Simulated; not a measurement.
Input (RI-MP2/def2-TZVPPD):
A basis named .json is the Basis Set Exchange file of that set.

Input:
```yaml
crystal:
  periodic: [false, false, false]
  atoms:
    - {symbol: Si, position_ang: [-0.00000000, -0.00000000, -0.57233761]}
    - {symbol: O, position_ang: [0.00000000, 0.00000000, 1.00159081]}
basis:
  gaussian:
    orbitals: def2-TZVPPD.json
    fitting: {mean_field: def2-universal-jkfit, correlation: def2-TZVPPD-RIFIT.json}
total_charge: -1
magnetization: {spin_polarized: true, initial_magnetization: 1}
correlation: {method: mp2, electrons: outside_noble_gas}
```

End of the output:

```
integrals: 0.02 GiB planned
205 factors; integrals over basis functions are off by at most 9.7e-1 eV
231 factors; integrals over basis functions are off by at most 5.7e-1 eV
mean field: 0.12 GiB planned
mean field evaluation 1: about -9899.2559 eV, gradient 1.1e1 eV
mean field evaluation 2: about -9899.9753 eV, gradient 7.5e0 eV
mean field evaluation 4: about -9900.2154 eV, gradient 9.9e-1 eV
mean field evaluation 8: about -9900.2380 eV, gradient 1.7e-4 eV
mean field evaluation 16: about -9900.2301 eV, gradient 7.5e-1 eV
mean field evaluation 32: about -9897.6903 eV, gradient 1.5e0 eV
mean field evaluation 64: about -9895.7729 eV, gradient 3.7e0 eV
mean field -9900.23795973 eV, -363.8270343978 hartree, gradient 2.7e-6 eV, S^2 0.773360; 11 other end points of the search recorded, 0 dependent functions left out
6 core orbitals not correlated
reference -9900.23795973 eV, -363.8270343978 hartree; 6, 5 occupied and 76, 77 virtual orbitals, 231 factors
second order -9.36524146 eV of doubles, -0.00000000 eV of singles
Total energy: -9909.60320119 eV, -364.1712006734 hartree
```

This state (charge -1, doublet) is run at the relaxed geometry of the species with charge 0 and multiplicity 3.
